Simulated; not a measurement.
## Te3Se: from a trial structure to a relaxed crystal

The calculation used DFT PBE, scalar-relativistic, plane waves, PAW. Cutoff 420 eV, Γ-centred k mesh, Gaussian smearing, no spin polarisation in the final step.

Te3Se was placed on the anti-BiF3 (D0_3) structure type (Fm-3m, No. 225), with Se in place of Bi, Te in place of F, at a guessed volume.

```
Te Se
1.0
     0.00000    3.94871    3.94871
     3.94871    0.00000    3.94871
     3.94871    3.94871    0.00000
Te Se
3 1
Direct
  0.50000 0.50000 0.50000
  0.25000 0.25000 0.25000
  0.75000 0.75000 0.75000
  0.00000 0.00000 0.00000
```

Steps on the 4×4×4 mesh (4 atoms). 4 of 4 steps are shown, and the free energy counts from the last. Trial steps that were taken back and renewals of the plane-wave basis can be among the rows.

```
step  ΔF (meV/atom) V (Å³/atom) P (GPa)
   1          107.6        30.78    -6.29
   2            0.3        26.55    -0.86
   3           -0.7        25.98     0.40
   4            0.0        25.98     0.39
```

A final relaxation ran on a 12×12×12 mesh. The relaxed crystal, Fm-3m (No. 225):

```
Te Se
1.0
     0.00000    3.74904    3.74904
     3.74904    0.00000    3.74904
     3.74904    3.74904    0.00000
Te Se
3 1
Direct
  0.50000 0.50000 0.50000
  0.25000 0.25000 0.25000
  0.75000 0.75000 0.75000
  0.00000 0.00000 0.00000
```

```yaml
Volume_per_atom: 26.35 Å³
Density: 7.28 g/cm³
Energy_over_the_elements: 0.35 eV/atom
Gap_on_the_12×12×12_mesh: 0 eV (a metal)
```

Formation energies are uncorrected and refer to the elements' standard structures at the same level.

The final run used a 12×12×12 mesh on its 4-atom cell and 0.10 eV smearing. The k mesh leaves about 4 meV/atom of noise in metals. Spin–orbit coupling is left out.

A structure relaxed within its symmetry needn't be a true minimum.

Cost: 3 runs of about 0.6 core-minutes in all, on Intel Xeon 6975P-C (Granite Rapids) (shared hosts).